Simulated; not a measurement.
**C5H12O: energies up the ladder**

One table from this session's results is given with a row withheld; the runs are named, their logs left out.

Computed with an electronic-structure code (the levels named in each step, unless a step's input says otherwise).

### The starting structure

Bond lengths (14 of 17 bonds, heavy atoms first): C1–C2 1.526 Å, C2–C3 1.527 Å, C2–C4 1.534 Å, C4–C5 1.530 Å, C5–O6 1.408 Å, C1–H7 1.089 Å, C1–H8 1.088 Å, C1–H9 1.087 Å, C2–H10 1.095 Å, C3–H11 1.088 Å, C3–H12 1.088 Å, C3–H13 1.088 Å, C4–H14 1.095 Å, C4–H15 1.091 Å. Angles (14 of 31 angles, heavy atoms first): C1–C2–C3 110.1°, C1–C2–C4 111.4°, C3–C2–C4 110.1°, C2–C4–C5 113.2°, C4–C5–O6 113.0°, C1–C2–H10 108.5°, C3–C2–H10 108.8°, C4–C2–H10 107.9°, C2–C1–H7 110.5°, C2–C1–H8 110.3°, C2–C1–H9 111.1°, C2–C3–H11 110.6°, C2–C3–H12 110.9°, C2–C3–H13 110.3°.

As a file:

```xyz
18

C    -1.7595   -0.6609   -0.3994
C    -0.6845    0.4218   -0.3505
C    -1.3341    1.8031   -0.2974
C     0.2469    0.2316    0.8529
C     1.2196   -0.9369    0.6820
O     2.0601   -0.7930   -0.4386
H    -2.3646   -0.6373    0.5053
H    -2.4140   -0.5034   -1.2538
H    -1.3153   -1.6481   -0.4933
H    -0.0788    0.3513   -1.2605
H    -1.9778    1.9563   -1.1606
H    -0.5792    2.5869   -0.2919
H    -1.9376    1.9025    0.6030
H     0.8306    1.1462    0.9985
H    -0.3433    0.0677    1.7562
H     0.6803   -1.8717    0.5196
H     1.8213   -1.0441    1.5979
H     2.5230    0.0498   -0.3688
```

Set-up of the first run:

The input, input.yaml:

```yaml
crystal:
  periodic: [false, false, false]
  atoms:
    - { symbol: C, position_ang: [-1.75954, -0.66089, -0.39938] }
    - { symbol: C, position_ang: [-0.68454, 0.42175, -0.35053] }
    - { symbol: C, position_ang: [-1.33413, 1.80314, -0.29738] }
    - { symbol: C, position_ang: [0.24694, 0.23156, 0.85286] }
    - { symbol: C, position_ang: [1.21964, -0.93695, 0.68199] }
    - { symbol: O, position_ang: [2.06013, -0.79298, -0.43856] }
    - { symbol: H, position_ang: [-2.36461, -0.63729, 0.5053] }
    - { symbol: H, position_ang: [-2.41399, -0.50337, -1.25376] }
    - { symbol: H, position_ang: [-1.3153, -1.64813, -0.49334] }
    - { symbol: H, position_ang: [-0.07883, 0.35126, -1.26046] }
    - { symbol: H, position_ang: [-1.9778, 1.95626, -1.16062] }
    - { symbol: H, position_ang: [-0.57923, 2.58686, -0.29195] }
    - { symbol: H, position_ang: [-1.93763, 1.9025, 0.60298] }
    - { symbol: H, position_ang: [0.83055, 1.14619, 0.99847] }
    - { symbol: H, position_ang: [-0.34328, 0.06772, 1.75617] }
    - { symbol: H, position_ang: [0.68028, -1.87173, 0.51956] }
    - { symbol: H, position_ang: [1.82126, -1.04407, 1.59791] }
    - { symbol: H, position_ang: [2.52304, 0.04977, -0.3688] }
basis:
  gaussian: { orbitals: def2-SVP }
hamiltonian:
  xc: pbe
  dispersion: d4
relax:
  f_tol: 0.03
  max_steps: 200
```

Launch:

```sh
> dft run input.yaml --threads 8 --pin off --max-ram 22528MiB --backend cpu --events-out ev --progress --plain --runs-dir out
```

Among the steps run: A rough first relaxation, PBE-D4/def2-SVP; Relaxation, PBE0-D4/def2-TZVP; Relaxation, PBE0-D4/def2-SVP; Frequencies, PBE0-D4/def2-SVP; Single point, PBE-D4/def2-TZVPP; Single point, r2SCAN-D4/def2-TZVPP; Single point, B3LYP-D4/def2-TZVPP; Single point, wB97M-V/def2-TZVPP; Single point, B2PLYP/def2-TZVPP; Single point, PBE0-D4/def2-TZVPP; Single point, LDA/def2-TZVPP; Single point, PBE0-D4/def2-SVP; Single point, PBE-D4/def2-SVP; The cation of multiplicity 2 at the same geometry, PBE0-D4/def2-TZVPP; The cation of multiplicity 2 at the same geometry, PBE-D4/def2-TZVPP; The cation of multiplicity 2 at the same geometry, r2SCAN-D4/def2-TZVPP; The cation of multiplicity 2 at the same geometry, B3LYP-D4/def2-TZVPP; The cation of multiplicity 2 at the same geometry, wB97M-V/def2-TZVPP; The cation of multiplicity 2 at the same geometry, B2PLYP/def2-TZVPP.

One of the session's tables, all rows but one given; the rest of the session is left out.

It belongs to the step «Vertical ionisation energy». 

```
               level  vertical ionisation energy (eV)  from B2PLYP/def2-TZVPP (eV)
  PBE0-D4/def2-TZVPP                            9.966                       -0.248
   PBE-D4/def2-TZVPP                            9.484                       -0.730
r2SCAN-D4/def2-TZVPP                            9.629                       -0.585
 B3LYP-D4/def2-TZVPP                           10.001                       -0.213
  wB97M-V/def2-TZVPP                                ?                            ?
   B2PLYP/def2-TZVPP                           10.214                       +0.000
```

Estimate the missing values for wB97M-V/def2-TZVPP.

The run gave: vertical ionisation energy (eV): 10.236; from B2PLYP/def2-TZVPP (eV): +0.022. In the column «vertical ionisation energy (eV)» it is the highest.

Time and hardware: 15 of the runs behind this (inputs of 18 atoms) needed 1.8 to 57 s of wall time each (median 13 s), on 8 threads of Intel Xeon at 2.5 GHz (Skylake/Cascade Lake). Among them: PBE-D4/def2-SVP single point, 1.8 s; LDA/def2-TZVPP single point, 3.5 s; PBE-D4/def2-TZVPP single point, 4.9 s; r2SCAN-D4/def2-TZVPP single point, 6.4 s; B3LYP-D4/def2-TZVPP single point, 6.5 s; B2PLYP/def2-TZVPP single point, 13 s. Each time covers all that its run computed. The hosts were shared with other jobs. The program was a development build.
